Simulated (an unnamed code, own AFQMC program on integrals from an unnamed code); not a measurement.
Two steps: the unnamed code writes the Fock matrix and Cholesky factors of the valence space, and afqmc projects on them the lowest state that overlaps trial and start.

```yaml
crystal:
  periodic: [false, false, false]
  atoms:
    - {symbol: C, position_ang: [-0.919768, -0.087485, 0.596880]}
    - {symbol: Ta, position_ang: [0.840941, -0.040466, -0.591774]}
    - {symbol: F, position_ang: [1.988224, -1.339774, 0.118679]}
    - {symbol: F, position_ang: [0.277942, -0.217215, -2.369716]}
    - {symbol: S, position_ang: [1.623868, 1.935356, -0.238438]}
    - {symbol: H, position_ang: [-1.399633, -1.077529, 0.482951]}
    - {symbol: H, position_ang: [-0.686890, 0.076567, 1.662144]}
    - {symbol: H, position_ang: [-1.632586, 0.693346, 0.283473]}
basis:
  gaussian: {orbitals: def2-SVP}
magnetization: {spin_polarized: false}
correlation: {method: ccsd_t, electrons: outside_noble_gas, hamiltonian_folder: ham}
```

```sh
$ dft run in.yaml --threads 1 --pin off --events-out ev --progress --plain --max-ram 24576MiB --backend cuda --devices 0, --max-vram 18GiB
```

Options of the walk:

```
--method phaseless --trial cisd --walkers 3100 --populations 20 --least-time 60 --time-step 0.005 --steps-per-block 50 --equilibration-blocks 40 --max-blocks 4000 --target-error 0.00034 --factor-cut 1e-05 --seed 5975 --release-times 0.24,0.48,0.8,1.2 --release-step 0.04 --release-every 5 --taylor-order 6
```

Times are imaginary, in 1/Eh. The walk had a cap of 365 s. With eight or more populations the least sampling time is a fifth of least-time, and the error comes from their spread. Core potentials past Kr, no spin–orbit coupling.

Log:

```
orbitals 95  electrons 16 16  factors 812 of 1031
reference energy -692.27679727 Eh
CCSD correlation -0.82270015 Eh in 14 cycles, weight of the determinant in the CISD state 0.7559
energy of the start -693.099508 Eh
 block  time / (1/Eh)  mean weight  energy / Eh
     1     0.250  0.9992  -693.068054
     2     0.500  0.9998  -693.086569
     3     0.750  1.0000  -693.098016
     4     1.000  1.0000  -693.109023
     5     1.250  1.0001  -693.113237
     7     1.750  1.0007  -693.122248
     9     2.250  1.0000  -693.126489
    11     2.750  1.0004  -693.130289
    21     5.250  1.0001  -693.131272
    31     7.750  1.0000  -693.137745
    41    10.250  1.0002  -693.126081
    51    12.750  1.0003  -693.132051
    61    15.250  0.9998  -693.130685
    71    17.750  1.0005  -693.134346
    81    20.250  0.9989  -693.130945
    91    22.750  1.0006  -693.132915
   101    25.250  1.0000  -693.135456
   111    27.750  1.0007  -693.136621
   121    30.250  0.9998  -693.130938
   131    32.750  1.0005  -693.129805
   141    35.250  1.0001  -693.133892
   151    37.750  1.0001  -693.130928
   161    40.250  1.0003  -693.134076
   166    41.500  0.9998  -693.141558
   171    42.750  0.9997  -693.129076
   181    45.250  0.9991  -693.132571
   191    47.750  1.0001  -693.134417
   201    50.250  1.0003  -693.135987
   211    52.750  0.9995  -693.136086
   221    55.250  1.0001  -693.137859
   231    57.750  1.0000  -693.130941
error from the spread of 20 populations
released: time / (1/Eh)  energy / Eh  error  mean overlap
  0.24  -693.133515  0.000510  0.9969
  0.48  -693.133213  0.000515  0.9960
  0.80  -693.133061  0.000598  0.9903
  1.20  -693.132704  0.000709  0.9826
energy -693.133436 +/- 0.000420 Eh
(rows thinned)
```

The run passed its tests (sampling time, drift between the halves within three errors, error under three times the target), which doesn't prove that it has relaxed, ending at its cap on processor time.

Against this walk (error 11.4 meV) on the same determinant: CCSD(T) 103.2 meV higher. The error is statistical and leaves out the bias of the constraint. Released to 1.20 1/Eh the energy moves by 20 ± 22 meV (both errors), within twice the noise.

Cautions: constraint bias not in the error; error above the target (11.4 against 9.3 meV); no spin-orbit coupling; outer-core shells of the metal frozen.

The walk took 6.1 min on 1 × NVIDIA H100 80GB HBM3 with 2 threads of AMD EPYC 7R13 Processor (Zen 3), on a shared host (the card was shared). The log's last line is the phaseless energy.
